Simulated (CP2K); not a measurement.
# PM3 run of Si2H5Cl (SMILES [SiH3][SiH2]Cl)

What is the vertical singlet–triplet gap of Si2H5Cl at PM3? The job is set up through an ASE script.

Program for the calculation: CP2K 2026.2.

2 further runs of the same task are left out: 2 set aside as unsound or not needed.

## Step 1: The system as given

Si2H5Cl has 8 atoms, charge 0, and is taken as a singlet. SMILES: `[SiH3][SiH2]Cl`. The shape is that of a PBE0-D4/def2-TZVP optimisation.

Bond lengths: Si1–Si2 2.338 Å, Si2–Cl3 2.065 Å, Si1–H4 1.488 Å, Si1–H5 1.486 Å, Si1–H6 1.486 Å, Si2–H7 1.485 Å, Si2–H8 1.485 Å. Some angles: Si1–Si2–Cl3 108.7°, Si1–Si2–H7 111.9°, Si1–Si2–H8 111.8°, Cl3–Si2–H7 107.7°, Cl3–Si2–H8 107.7°, Si2–Si1–H4 109.6°, Si2–Si1–H5 109.6°, Si2–Si1–H6 109.6°, H7–Si2–H8 108.8°, H4–Si1–H5 109.3°.

## Step 2: Energy and gradient at PM3

Contents of molecule.xyz:

```xyz
8

Si    -0.706500     0.881800    -0.390300
Si     0.573400    -0.938800     0.325900
Cl     2.431600    -0.252900     0.908000
H     -2.053000     0.410100    -0.813000
H     -0.034300     1.540700    -1.540000
H     -0.854500     1.855700     0.722100
H     -0.041800    -1.622800     1.491400
H      0.777200    -1.930900    -0.759900
```

Contents of job.py:

```python
import numpy as np
from ase.io import read
from ase.calculators.cp2k import CP2K

atoms = read("molecule.xyz")
atoms.set_cell([12.5, 11.8, 11.0])
atoms.center()
template = """
&FORCE_EVAL
   METHOD QS
   &DFT
      CHARGE 0
      MULTIPLICITY 1
      &QS
         METHOD PM3
         EPS_DEFAULT 1.0E-10
         &SE
            &COULOMB
               CUTOFF [angstrom] 50
               RC_RANGE [angstrom] 0
            &END COULOMB
            &EXCHANGE
               CUTOFF [angstrom] 50
               RC_RANGE [angstrom] 0
            &END EXCHANGE
         &END SE
      &END QS
      &POISSON
         PERIODIC NONE
         POISSON_SOLVER ANALYTIC
      &END POISSON
      # self-consistent field
      &SCF
         SCF_GUESS ATOMIC
         EPS_SCF 1.0E-06
         MAX_SCF 80
         ADDED_MOS 8
         &DIAGONALIZATION
            ALGORITHM STANDARD
         &END DIAGONALIZATION
         &MIXING
            METHOD DIRECT_P_MIXING
            ALPHA 0.4
         &END MIXING
      &END SCF
      &PRINT
         &MOMENTS
            PERIODIC F
            REFERENCE COM
            MAX_MOMENT 1
         &END MOMENTS
         &MO ON
            ENERGIES T
            OCCUPATION_NUMBERS T
            NDIGITS 6
            &EACH
               QS_SCF 0
            &END EACH
            ADD_LAST NUMERIC
         &END MO
         &HIRSHFELD OFF
         &END HIRSHFELD
      &END PRINT
   &END DFT
   # atoms, cell and kinds
   &SUBSYS
   &END SUBSYS
&END FORCE_EVAL
"""
cp2k = CP2K(command="cp2k.psmp -s", label="calc", inp=template, basis_set=None, basis_set_file=None, potential_file=None, pseudo_potential=None, xc=None, cutoff=None, max_scf=None, charge=None, uks=False,
            force_eval_method=None, print_level="LOW", poisson_solver=None, stress_tensor=False)
atoms.calc = cp2k
e = atoms.get_potential_energy()
f = atoms.get_forces()
print(f"energy = {e:.6f} eV")
print("forces (eV/angstrom):")
for s, v in zip(atoms.get_chemical_symbols(), f):
    print(f"{s:2s} {v[0]:10.5f} {v[1]:10.5f} {v[2]:10.5f}")
```

Launch:

```sh
$ OMP_NUM_THREADS=1 python job.py
```

Standard output:

```text
energy = -539.028648 eV
forces (eV/angstrom):
Si   -0.40580    0.42601   -0.20662
Si    0.21296   -0.50806    0.14703
Cl    0.27845    0.04979    0.09458
H     0.01607    0.00894    0.00481
H    -0.00813    0.01855   -0.01222
H    -0.01227    0.01949   -0.00033
H    -0.05876   -0.00034    0.03567
H    -0.02253   -0.01437   -0.06292
```

calc.out, cut to the lines that bear on the results:

```text
CP2K| version string:                                       CP2K version 2026.2
[...]
 GLOBAL| Method name                                                        CP2K
[...]
 GLOBAL| Run type                                                   ENERGY_FORCE
[...]
 *** WARNING in qs_kind_types.F:2264 :: Information provided in the input ***
 *** file regarding BASIS for KIND <Si> will be ignored!                  ***
 *** WARNING in qs_kind_types.F:2264 :: Information provided in the input ***
 *** file regarding BASIS for KIND <Cl> will be ignored!                  ***
 *** WARNING in qs_kind_types.F:2264 :: Information provided in the input ***
 *** file regarding BASIS for KIND <H> will be ignored!                   ***
[...]
 *** WARNING in qs_environment.F:2210 :: More added MOs requested than     ***
 *** available. The full set of unoccupied MOs will be used. Use           ***
 *** 'ADDED_MOS -1' to always use all available MOs and to get rid of this ***
[...]
                             - Atoms:                                          8
[...]
                             - Spherical basis functions:                     17
[...]
 Number of electrons:                                                         20
[...]
     1 P_Mix/Diag. 0.40E+00    0.0     0.76133340       -16.6786333977 -1.67E+01
[...]
    16 DIIS/Diag.  0.24E-06    0.0     0.00000088       -19.8089391797 -1.94E-11
  *** SCF run converged in    16 steps ***
  Core-core repulsion energy [eV]:                            695.70475338584197
  Core Hamiltonian energy [eV]:                              -773.81921031583761
  Two-electron integral energy [eV]:                         -921.82838175892755
  Electronic energy [eV]:                                   -1234.73340119530144
  Total energy [eV]:                                         -539.02864780945947
  Atomic reference energy [eV]:                               538.09235795487916
  Heat of formation [kcal/mol]:                               -21.59135868674934
[...]
 SE_DIPOLE| Moment [Debye]          2.00160513       0.60049898       0.64542153
 SE_DIPOLE| Derivative [a.u.]       0.00000000       0.00000000       0.00000000
 ENERGY| Total FORCE_EVAL ( QS ) energy [hartree]            -19.808939179681307
[...]
```

Wall time 1.6 s (1 thread of Intel Xeon Platinum 8375C at 2.90GHz (Ice Lake), shared host); peak memory 0.18 GiB.

## Step 3: The triplet, same level

molecule.xyz is that of step 2.

Contents of job.py:

```python
import numpy as np
from ase.io import read
from ase.calculators.cp2k import CP2K

atoms = read("molecule.xyz")
atoms.set_cell([12.5, 11.8, 11.0])
atoms.center()
inp = """
&FORCE_EVAL
 METHOD QS
 &DFT
  MULTIPLICITY 3
  UNRESTRICTED_KOHN_SHAM T
  &QS
   METHOD PM3
   EPS_DEFAULT 1.0E-10
   &SE
    &COULOMB
     CUTOFF [angstrom] 50
     RC_RANGE [angstrom] 0
    &END COULOMB
    &EXCHANGE
     CUTOFF [angstrom] 50
     RC_RANGE [angstrom] 0
    &END EXCHANGE
   &END SE
  &END QS
  &POISSON
   PERIODIC NONE
   POISSON_SOLVER ANALYTIC
  &END POISSON
  &SCF
   SCF_GUESS ATOMIC
   EPS_SCF 1.0E-06
   MAX_SCF 150
   ADDED_MOS 2
   &DIAGONALIZATION
    ALGORITHM STANDARD
   &END DIAGONALIZATION
   &MIXING
    METHOD DIRECT_P_MIXING
    ALPHA 0.4
   &END MIXING
  &END SCF
  &PRINT
   &MOMENTS
    PERIODIC F
    REFERENCE COM
    MAX_MOMENT 1
   &END MOMENTS
   &MO ON
    ENERGIES T
    OCCUPATION_NUMBERS T
    NDIGITS 6
    &EACH
     QS_SCF 0
    &END EACH
    ADD_LAST NUMERIC
   &END MO
   &HIRSHFELD OFF
   &END HIRSHFELD
  &END PRINT
 &END DFT
 &SUBSYS
 &END SUBSYS
&END FORCE_EVAL
"""
calc = CP2K(command="cp2k.psmp -s", label="gas", inp=inp, basis_set=None, basis_set_file=None, potential_file=None, pseudo_potential=None, xc=None, cutoff=None, max_scf=None, charge=None, uks=False,
            force_eval_method=None, print_level="LOW", poisson_solver=None, stress_tensor=False)
atoms.calc = calc
e = atoms.get_potential_energy()
f = atoms.get_forces()
print(f"energy = {e:.6f} eV")
print("forces (eV/angstrom):")
for s, v in zip(atoms.get_chemical_symbols(), f):
    print(f"{s:2s} {v[0]:10.5f} {v[1]:10.5f} {v[2]:10.5f}")
```

Launch:

```sh
$ OMP_NUM_THREADS=1 python job.py
```

Standard output:

```text
energy = -536.545834 eV
forces (eV/angstrom):
Si   -0.89122    1.33545   -0.50883
Si    1.38474   -1.27009    0.67827
Cl   -0.52578    0.01776   -0.19369
H     0.09199   -0.22674    0.06517
H     0.14995   -0.12370    0.00081
H     0.10508   -0.10691    0.12383
H    -0.20535    0.20519    0.04926
H    -0.10940    0.16904   -0.21484
```

gas.out, cut to the lines that bear on the results:

```text
CP2K| version string:                                       CP2K version 2026.2
[...]
 GLOBAL| Method name                                                        CP2K
[...]
 GLOBAL| Run type                                                   ENERGY_FORCE
[...]
 *** WARNING in qs_kind_types.F:2264 :: Information provided in the input ***
 *** file regarding BASIS for KIND <Si> will be ignored!                  ***
 *** WARNING in qs_kind_types.F:2264 :: Information provided in the input ***
 *** file regarding BASIS for KIND <Cl> will be ignored!                  ***
 *** WARNING in qs_kind_types.F:2264 :: Information provided in the input ***
 *** file regarding BASIS for KIND <H> will be ignored!                   ***
[...]
                             - Atoms:                                          8
[...]
                             - Spherical basis functions:                     17
[...]
 Number of electrons:                                                         11
[...]
     1 P_Mix/Diag. 0.40E+00    0.0     0.41870328       -16.6786333977 -1.67E+01
[...]
    21 DIIS/Diag.  0.26E-06    0.0     0.00000060       -19.7176974598 -2.62E-12
  *** SCF run converged in    21 steps ***
  Core-core repulsion energy [eV]:                            695.70475338584197
  Core Hamiltonian energy [eV]:                              -768.33732394363801
  Two-electron integral energy [eV]:                         -927.82652757595451
  Electronic energy [eV]:                                   -1232.25058773161527
  Total energy [eV]:                                         -536.54583434577330
  Atomic reference energy [eV]:                               538.09235795487916
  Heat of formation [kcal/mol]:                                35.66368448657445
[...]
 SE_DIPOLE| Moment [Debye]          0.62619848       0.82418518       0.11520144
 SE_DIPOLE| Derivative [a.u.]       0.00000000       0.00000000       0.00000000
 ENERGY| Total FORCE_EVAL ( QS ) energy [hartree]            -19.717697459789985
[...]
```

Run time: 1.6 s. Hardware: 1 thread of Intel Xeon Platinum 8375C at 2.90GHz (Ice Lake), shared host; peak memory 0.19 GiB.

## Step 4: Outcome

Level: PM3.

| quantity | value |
| --- | --- |
| singlet: total energy | -19.80894 Eh |
| singlet: dipole moment | 2.19 D |
| singlet: HOMO energy | -9.53 eV |
| singlet: LUMO energy | -1.61 eV |
| singlet: HOMO–LUMO gap | 7.92 eV |
| singlet: heat of formation | -21.6 kcal/mol |
| triplet: total energy | -19.71770 Eh |
| triplet: dipole moment | 1.04 D |
| triplet: HOMO energy (highest over α and β) | -7.19 eV |
| triplet: LUMO energy (lowest over α and β) | -4.08 eV |
| triplet: heat of formation | 35.7 kcal/mol |
| vertical energy of the triplet above the singlet | 2.483 eV |

At this shape the triplet lies 2.48 eV (57 kcal/mol) above the singlet.
